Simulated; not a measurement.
## BiOI (P4/nmm, No. 129)

Computed with r²SCAN+SOC (plane waves, PAW).

Run with plane-wave cutoff 560 eV, 8×8×4 k mesh (along the axes of the cell as run), Fermi–Dirac smearing 0.01 eV, PAW data made under PBE.

Cell: measured lattice: a = b = 3.9940 Å, c = 9.1549 Å, α = β = γ = 90.00°.

For BiOI (P4/nmm, No. 129), the band gap comes out as 1.52 eV (indirect) and the smallest direct gap on the k points sampled is 1.58 eV. The direct gap at Γ comes out as 1.87 eV.

Note: cell and atoms aren't relaxed at this level (pressure 1.3 GPa).

Computing time: very roughly 13 core-minutes.
